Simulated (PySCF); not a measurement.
CHO, SMILES [CH]=O (connectivity only; charge and spin as stated), charge +1, multiplicity 1. Atoms are numbered in the order given.

```xyz
3

C      0.0000     0.0000     0.5157
O      0.0000     0.0000    -0.5883
H      0.0000     0.0000     1.6126
```
Charge +1, spin multiplicity 1.

Geometry: r2SCAN-D4/def2-TZVPD. The isomer is the one that the SMILES or the coordinates give; other isomers of the formula were not compared.

All values below come from PySCF with CAM-B3LYP/def2-TZVPD.

ESP charges are fitted to the potential on shells at 1.4 to 2.0 van der Waals radii. Atomic charges (e):

```csv
atom,meta-Löwdin,ESP fit,IAO
C1,0.59,0.53,0.58
O2,0.10,0.11,0.07
H3,0.31,0.36,0.35
```
